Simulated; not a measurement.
Rock-salt SrSe was calculated with LDA (PAW).

Run with plane-wave cutoff 520 eV, 10×10×10 k mesh, Fermi–Dirac smearing 0.01 eV, scalar-relativistic PAW data made under PBE.

Pressure at four volumes; x = ln(V/28.685 Å³). One pressure is withheld.

```json
[
 {"V (Å³/atom)": "26.964", "x": "-0.0619", "P (GPa)": "3.53"},
 {"V (Å³/atom)": "28.685", "x": "0.0000", "P (GPa)": "0.00"},
 {"V (Å³/atom)": "29.832", "x": "0.0392", "P (GPa)": "-1.80"},
 {"V (Å³/atom)": "30.406", "x": "0.0583", "P (GPa)": "?"}
]
```

**Question.** Pass a parabola P(x) through the three rows shown, estimate the bulk modulus and its pressure derivative near zero pressure, and predict the withheld pressure.

**Answer.** Slopes between the rows: (0.00 − (3.53))/(0.0000 − (-0.0619)) = -57.03 and (-1.80 − (0.00))/(0.0392 − (0.0000)) = -45.92 GPa. Their difference over the span 0.1011 is c = 11.11/0.1011 = 109.9 GPa, so P(x) = 3.53 + (-57.03)(x − (-0.0619)) + 109.9 (x − (-0.0619))(x − (0.0000)). At the middle row B = −dP/dx = −[-57.03 + 109.9 × 0.0619] = 50.2 GPa, and B′ = dB/dP = 2c/B = 4.4. At x = 0.0583 the parabola gives -2.55 GPa; the run gives -2.57 GPa. The Birch–Murnaghan fit to the energies at all volumes has B0 = 50.0 GPa and B′ = 4.3.
